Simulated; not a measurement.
Species: O, charge 0, triplet.

Total energies in hartree. Open shells are spin-unrestricted; no spin-orbit coupling. Cores are frozen in correlated methods. No relativity.

| species | HF/aug-cc-pVTZ | CCSD(T)/aug-cc-pVTZ | HF/aug-cc-pVQZ | CCSD(T)/aug-cc-pVQZ | CCSDT(Q)/aug-cc-pVQZ |
|---|---|---|---|---|---|
| 1: O (triplet) | -74.81298 | -74.97895 | -74.81763 | -74.99527 | -74.99567 |
| 2: O+ (quartet) | -74.37075 | -74.48580 | -74.37573 | -74.49865 | -74.49887 |

Task: Work out the first ionisation energy (O+ (quartet) against O (triplet)) in eV: take Hartree-Fock from aug-cc-pVQZ, extrapolate the CCSD(T) correlation energy as X^-3 (X = 3, 4), and add CCSDT(Q) - CCSD(T) in aug-cc-pVQZ. 1 hartree = 27.211 eV.

Result: 
Species 1: correlation (64·(-0.17764) - 27·(-0.16597))/37 = -0.18616; step -0.00040; E1 = -74.81763 + (-0.18616) + (-0.00040) = -75.00419
Species 2: correlation (64·(-0.12292) - 27·(-0.11505))/37 = -0.12866; step -0.00022; E2 = -74.37573 + (-0.12866) + (-0.00022) = -74.50461
-1·E1 +1·E2 = 0.49958 hartree = 13.59 eV. Measured: 13.62 eV (NIST values in pymatgen's periodic table), between the lowest fine-structure levels. The composite differs from it by -0.02 eV; core, relativistic and spin-orbit terms are not in it.
